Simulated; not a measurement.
Reaction: SiH3F (fluorosilane, SMILES F[SiH3]) → SiH3 (SMILES [SiH3], doublet) + F (doublet) (the F-Si bond breaks)
Each species at its own B3LYP-D3(BJ)/def2-TZVP minimum.

Total energies in hartree. Open shells are spin-unrestricted; no spin-orbit coupling. Correlated methods leave the cores frozen. No relativity.

| species | HF/cc-pV(T+d)Z | CCSD(T)/cc-pV(T+d)Z | HF/cc-pV(Q+d)Z | CCSD(T)/cc-pV(Q+d)Z | CCSDT(Q)/cc-pV(T+d)Z |
|---|---|---|---|---|---|
| 1: SiH3F (fluorosilane, SMILES F[SiH3]) | -390.23008 | -390.64615 | -390.24433 | -390.69292 | -390.64699 |
| 2: SiH3 (SMILES [SiH3], doublet) | -290.64257 | -290.78856 | -290.64619 | -290.79897 | -290.78943 |
| 3: F (doublet) | -99.40552 | -99.62036 | -99.41377 | -99.65026 | -99.62061 |

Work out the bond dissociation energy (enthalpy at 298 K, B3LYP-D3(BJ) rigid-rotor harmonic-oscillator terms) in kcal/mol: take Hartree-Fock from cc-pV(Q+d)Z, extrapolate the CCSD(T) correlation energy as X^-3 (X = 3, 4), and add CCSDT(Q) - CCSD(T) in cc-pV(T+d)Z. The further terms named in the bracket sum to -0.00405 hartree. 1 hartree = 627.51 kcal/mol.


Species 1: correlation (64·(-0.44859) - 27·(-0.41607))/37 = -0.47232; step -0.00084; E1 = -390.24433 + (-0.47232) + (-0.00084) = -390.71749
Species 2: correlation (64·(-0.15278) - 27·(-0.14599))/37 = -0.15773; step -0.00087; E2 = -290.64619 + (-0.15773) + (-0.00087) = -290.80479
Species 3: correlation (64·(-0.23649) - 27·(-0.21484))/37 = -0.25229; step -0.00025; E3 = -99.41377 + (-0.25229) + (-0.00025) = -99.66631
-1·E1 +1·E2 +1·E3 -0.00405 = 0.24234 hartree = 152.1 kcal/mol.
